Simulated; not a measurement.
Input file:

```yaml
crystal:
  periodic: [false, false, false]
  atoms:
    - {symbol: W, position_ang: [0.015777, -0.241163, 0.000000]}
    - {symbol: Cl, position_ang: [-0.033166, 0.651506, -2.047512]}
    - {symbol: Cl, position_ang: [-0.033166, 0.651506, 2.047512]}
    - {symbol: H, position_ang: [-0.544441, -1.845619, 0.000000]}
basis:
  gaussian: {orbitals: def2-SVP}
magnetization: {spin_polarized: true, initial_magnetization: 3}
hamiltonian: {xc: {name: PBE}}
correlation: {method: rpa, electrons: outside_noble_gas}
```

```sh
$ dft run in.yaml --threads 1 --pin off --events-out ev --progress --plain --max-ram 4096MiB --backend cpu
```

Log:

```
688 factors; integrals over basis functions are off by at most 8.5e-4 eV
mean field evaluation 1: about -26869.5729 eV, gradient 1.3e1 eV
mean field evaluation 2: about -26869.5680 eV, gradient 1.3e1 eV
mean field evaluation 4: about -26870.5659 eV, gradient 7.2e0 eV
mean field evaluation 8: about -26870.8507 eV, gradient 1.6e-1 eV
mean field evaluation 16: about -26870.8510 eV, gradient 6.5e-5 eV
mean field evaluation 32: about -26869.3084 eV, gradient 2.3e-1 eV
mean field evaluation 64: about -26870.7408 eV, gradient 3.9e0 eV
mean field -26870.85095505 eV, -987.4855588810 hartree, gradient 8.7e-6 eV, S^2 3.764003; 7 other end points of the search recorded, 0 dependent functions left out
14 core orbitals not correlated: weight in the atoms' cores, before any rotation towards them, 0.998 or more for the frozen orbitals, at most 0.001 for the correlated occupied ones
reference -26822.44322518 eV, -985.7066076205 hartree; 12, 9 occupied and 47, 50 virtual orbitals, 688 factors
Total energy: -26840.33039658 eV, -986.3639490451 hartree
```

Ran on 1 thread of AMD EPYC 7R13, shared host: 11 s wall, 0.23 GiB peak host memory.
